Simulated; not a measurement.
**How the width of the whole s-p valence band of zinc-blende InP moves with the method**

No measured value is used here.

```
level (code)            value (eV)  cell (Å³/atom)
----------------------  ----------  --------------
LDA                 11.53           25.27
PBE                 11.49           25.27
PBEsol-D3(BJ)           …           24.69
r²SCAN-D4           11.90           25.51
Hartree–Fock        16.38           25.27
```

Task: Fill in the missing entries.

Result: 
- PBEsol-D3(BJ), value (eV): 11.68

Widths are read from band energies on the run's k points.  Values are at the measured cell; PBEsol-D3(BJ) at the level's own equilibrium cell; r²SCAN-D4 at the level's own equilibrium cell. Cutoffs and k meshes differ between the levels. The program's density-functional and Hartree–Fock values are scalar-relativistic unless marked +SOC, with PAW data made under PBE.
